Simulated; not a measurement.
Reactions of `NC(F)OCF`.

Computed with an electronic-structure code on PBE0-D4/def2-TZVP structures; ΔE is electronic, products minus reactants. CCSD(T)/CBS is the MP2 limit (def2-TZVPP, def2-QZVPP) plus CCSD(T) − MP2 in def2-TZVPP, frozen cores. This one scheme is used for every species, atoms too. Open shells (•) are unrestricted, without spin–orbit coupling. Spin–orbit coupling would lower the free atoms: a little for C, F, O. Each species was taken in one conformer, which may not be the lowest.

Question: Order these by ΔE at CCSD(T)/CBS, lowest first. (An estimate is asked.)
A. `NC(F)OCF` + H₂ → `NCOCF` + H–F
B. `NC(F)OCF` + H₂ → `FCOCF` + NH₃
C. `NC(F)OCF` + H–F → `FCOC(F)F` + NH₃
D. `NC(F)OCF` + `OCS` → `NC(F)OCS` + `OCF`
E. `NC(F)OCF` → 2 C• + 2 F• + 5 H• + N• + O•
F. `NC(F)OCF` + H₂S → `NC(F)S` + `OCF`

Answer: A (-13.2 kcal/mol), B (-10.5 kcal/mol), D (-1.9 kcal/mol), C (+3.7 kcal/mol), F (+6.0 kcal/mol), E (+1007.2 kcal/mol).

Largest T1 diagnostic: 0.012, for `FCOC(F)F`.

Wall times of runs on species here: CCSD(T)/def2-TZVPP single point (12 runs), 0.1 s to 5.9 min each. They ran on 2 to 4 threads of various AMD EPYC, Arm Neoverse and Intel Xeon processors (where recorded). Some shared hosts; development build.
